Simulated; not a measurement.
Program: an electronic-structure code.

Input file:

```yaml
crystal:
  periodic: [false, false, false]
  atoms:
    - { symbol: "N", position_ang: [-0.104385, 1.65445, 0.805793] }
    - { symbol: C, position_ang: [0.360182, 0.259797, 0.577505] }
    - { symbol: "N", position_ang: [-0.634794, -0.916153, 0.175935] }
    - { symbol: C, position_ang: [0.365391, -1.112595, -1.001117] }
    - { symbol: O, position_ang: [1.128092, 0.146412, -0.70794] }
    - { symbol: H, position_ang: [-0.591166, 1.655216, 1.753943] }
    - { symbol: H, position_ang: [-0.88946, 1.841603, 0.107727] }
    - { symbol: H, position_ang: [0.95084, -0.051066, 1.485118] }
    - { symbol: H, position_ang: [-1.429215, -0.357372, -0.306786] }
    - { symbol: H, position_ang: [0.979813, -2.037376, -0.835711] }
    - { symbol: H, position_ang: [-0.069898, -1.139816, -2.033767] }
basis:
  gaussian: { orbitals: STO-3G }
hamiltonian:
  xc: pbe
  dispersion: d4
md:
  timestep: 0.5
  n_steps: 25
  ensemble: nvt_langevin
  temperature: 300.0
  initial_velocities: maxwell_boltzmann
  seed: 660214
  friction: 0.005
  masses: [{ species: "N", mass: 0.0 }]
scf:
  lower_state_search: "off"
```

Command:

```bash
$ dft run input.yaml --threads 1 --pin off --max-ram 2048MiB --backend cpu --events-out ev --progress --plain --runs-dir out
```

Question: What does the program answer?

Answer: The program refused the input.

```
Error: invalid value for `md.masses[].mass`: must be finite and > 0; got 0 u
```

The PBE-D4/STO-3G dynamics run behind this (11 atoms in its input) lasted 0.02 s of wall time on one thread of Arm Neoverse V2. The host was shared, and the program was a development build.
